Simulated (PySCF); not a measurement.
# quartet H3SSi at 3 levels

Aim: a comparison of 3 runs (UBLYP/def2-TZVP, UM06-L/def2-TZVP, USVWN5/def2-TZVP) of quartet H3SSi. The job is set up through a Python script.

The calculation is run with PySCF 2.14.0.

### 1 The structure to begin with

The species is H3SSi (5 atoms), typed as a quartet with charge 0. SMILES of the parent species: `[SiH2]S`. Geometry: relaxed at PBE0-D4/def2-TZVP. That shape belongs to the parent species and isn't relaxed for this state.

Bond lengths: Si1–S2 2.132 Å, Si1–H3 1.492 Å, Si1–H4 1.488 Å, S2–H5 1.344 Å. Angles: Si1–S2–H5 94.7°, S2–Si1–H3 111.4°, S2–Si1–H4 105.0°, H3–Si1–H4 110.5°.

### 2 A single-point energy at UBLYP/def2-TZVP (run 1)

Contents of calc.py:

```python
from pyscf import gto, dft

system = gto.M(
    atom=[
    ('Si', (-0.096300, -0.694000, -0.309300)),
    ('S', (0.273100, 1.406000, -0.294500)),
    ('H', (-0.094500, -1.256800, 1.073000)),
    ('H', (-1.440300, -0.843200, -0.929900)),
    ('H', (1.407800, 1.314300, 0.419300)),
],
    charge=0,
    max_memory=1860,
    spin=3,
    basis='def2-tzvp',
    verbose=4,
)

mf = dft.UKS(system)
mf.xc = 'blyp'
mf.conv_tol = 1e-10
mf.grids.level = 5
mf.kernel()
if not mf.converged:
    mf = mf.newton().run(mf.mo_coeff, mf.mo_occ)

e_tot = mf.e_tot
print(f'total energy: {e_tot:.8f} hartree')
```

Command:

```
$ OMP_NUM_THREADS=1 python calc.py
```

The program printed:

```text
PySCF version 2.14.0

[... 68 lines left out ...]
WARN: HOMO -0.0505350941053657 >= LUMO -0.251452588295592
[... 17 lines left out ...]
WARN: HOMO -0.0529372829141762 >= LUMO -0.266333268803653
[... 17 lines left out ...]
WARN: HOMO -0.0525401973699215 >= LUMO -0.26475830143951
[... 17 lines left out ...]
WARN: HOMO -0.0525131259606967 >= LUMO -0.264742715131796
[... 17 lines left out ...]
WARN: HOMO -0.0525132792936 >= LUMO -0.264739022723141
[... 8 lines left out ...]
SCF not converged.
SCF energy = -689.256790522406 after 50 cycles  <S^2> = 3.7539987  2S+1 = 4.0019988
[... 53 lines left out ...]
WARN: HOMO -0.0525027784098914 >= LUMO -0.264724890480316

Initial guess E= -689.256790522406  |g|= 4.26403e-05
macro= 0  E= -689.256790524765  delta_E= -2.35832e-09  |g|= 4.26403e-05  1 KF 3 JK
macro= 1  E= -689.256790524763  delta_E= 1.25056e-12  |g|= 3.9235e-06  1 KF 2 JK
Canonicalize SCF orbitals
macro X = 2  E=-689.256790524763  |g|= 3.9235e-06  total 3 KF 8 JK

WARN: HOMO -0.05251365621844421 > LUMO -0.26473908359068776 was found in the canonicalized orbitals.

converged SCF energy = -689.256790524763  <S^2> = 3.7539986  2S+1 = 4.0019988
total energy: -689.25679052 hartree
```

Run time: 41 s. Hardware: 1 thread of Intel Xeon Platinum 8259CL at 2.50GHz (Skylake/Cascade Lake), shared host; peak memory 0.63 GiB.

### 3 A single-point energy at UM06-L/def2-TZVP (run 2)

Contents of run.py:

```python
from pyscf import gto, dft

molecule = gto.Mole()
molecule.atom = '''
Si  -0.096300  -0.694000  -0.309300
S    0.273100   1.406000  -0.294500
H   -0.094500  -1.256800   1.073000
H   -1.440300  -0.843200  -0.929900
H    1.407800   1.314300   0.419300
'''
molecule.spin = 3
molecule.max_memory = 1860
molecule.basis = 'def2-tzvp'
molecule.verbose = 3
molecule.build()

mf = dft.UKS(molecule)
mf.xc = 'm06-l'
mf.grids.level = 5
mf.conv_tol = 1e-10
mf.kernel()
if not mf.converged:
    mf = mf.newton().run(mf.mo_coeff, mf.mo_occ)

e_tot = mf.e_tot
print('E(%s) = %.9f' % ('M06-L', e_tot))
```

Command:

```
$ OMP_NUM_THREADS=1 python run.py
```

The program printed:

```text
WARN: HOMO -0.0334501380923489 >= LUMO -0.309940741272985

WARN: HOMO -0.0419011564722313 >= LUMO -0.254116640787679

WARN: HOMO -0.0390116617424169 >= LUMO -0.242051624974735

WARN: HOMO -0.0455746390350136 >= LUMO -0.247737260353794

WARN: HOMO -0.0439383767123107 >= LUMO -0.244249081987309

WARN: HOMO -0.0432882883042059 >= LUMO -0.242990053102826

WARN: HOMO -0.0431168918225576 >= LUMO -0.242553350580334

WARN: HOMO -0.043079475516767 >= LUMO -0.242536572931908

WARN: HOMO -0.0427196669938893 >= LUMO -0.242189879019751

WARN: HOMO -0.0426626736760036 >= LUMO -0.242215643225158

WARN: HOMO -0.0426675696242919 >= LUMO -0.242217010293899

WARN: HOMO -0.0426626620445669 >= LUMO -0.242218817677418

WARN: HOMO -0.0426579659042839 >= LUMO -0.242211104726607

WARN: HOMO -0.0426589268441331 >= LUMO -0.242213852546197

WARN: HOMO -0.0426603456839927 >= LUMO -0.242214568540241

WARN: HOMO -0.0426601371769192 >= LUMO -0.242214972998728

WARN: HOMO -0.042659723748042 >= LUMO -0.242214482354864

converged SCF energy = -689.247513324807  <S^2> = 3.7596614  2S+1 = 4.0048278
E(M06-L) = -689.247513325
```

Wall time 70 s (1 thread of Intel Xeon Platinum 8259CL at 2.50GHz (Skylake/Cascade Lake), shared host); peak memory 0.52 GiB.

### 4 The energy at USVWN5/def2-TZVP (run 3)

Contents of input.py:

```python
from pyscf import gto, dft

mol = gto.Mole()
mol.atom = '''
Si  -0.096300  -0.694000  -0.309300
S    0.273100   1.406000  -0.294500
H   -0.094500  -1.256800   1.073000
H   -1.440300  -0.843200  -0.929900
H    1.407800   1.314300   0.419300
'''
mol.max_memory = 1860
mol.basis = 'def2-tzvp'
mol.verbose = 4
mol.spin = 3
mol.build()

ks = dft.UKS(mol)
ks.xc = 'svwn'
ks.grids.level = 5
ks.conv_tol = 1e-10
ks.kernel()
if not ks.converged:
    ks = ks.newton().run(ks.mo_coeff, ks.mo_occ)

energy = ks.e_tot
print('E(%s) = %.9f' % ('SVWN5', energy))
```

Command:

```
$ OMP_NUM_THREADS=1 python input.py
```

The program printed:

```text
PySCF version 2.14.0

[... 62 lines left out ...]
[... the frontier-level lines of each cycle are left out ...]
[... 11 lines left out ...]
[... 11 lines left out ...]
[... 11 lines left out ...]
[... 11 lines left out ...]
[... 11 lines left out ...]
[... 11 lines left out ...]
[... 1 line left out ...]
cycle= 14 E= -686.710135299022  delta_E= 2.38e-10  |g|= 2.71e-05  |ddm|= 0.000283


cycle= 15 E= -686.710135300067  delta_E= -1.05e-09  |g|= 2.26e-06  |ddm|= 0.000487


cycle= 16 E= -686.71013530006  delta_E= 7.5e-12  |g|= 2.89e-06  |ddm|= 3.74e-05


Extra cycle  E= -686.710135298913  delta_E= 1.15e-09  |g|= 2.82e-05  |ddm|= 0.000542
converged SCF energy = -686.710135298913  <S^2> = 3.7524214  2S+1 = 4.0012105
E(SVWN5) = -686.710135299
```

It took 18 s on 1 thread of Intel Xeon Platinum 8259CL at 2.50GHz (Skylake/Cascade Lake), shared host; peak memory 0.3 GiB.

### 5 All runs side by side

```
run             level  energy (Eh)  dipole moment (D)  HOMO energy (eV)   ⟨S²⟩  wall time
  1   UBLYP/def2-TZVP  -689.256791               0.71             -1.43  3.754       41 s
  2  UM06-L/def2-TZVP  -689.247513               0.83             -1.16  3.760       70 s
  3  USVWN5/def2-TZVP  -686.710135               0.63             -1.82  3.752       18 s
```

### 6 Outcome

```
                                 quantity          value
                      run 3: total energy  -686.71014 Eh
                     run 3: dipole moment         0.63 D
run 3: HOMO energy (highest over α and β)       -1.82 eV
                              run 3: ⟨S²⟩          3.752
```

**Reading.** The dipole moment runs from 0.63 D (USVWN5/def2-TZVP) to 0.83 D (UM06-L/def2-TZVP). Totals of different functionals can't be ranked against each other. All runs together took 2.1 min, the longest 70 s.
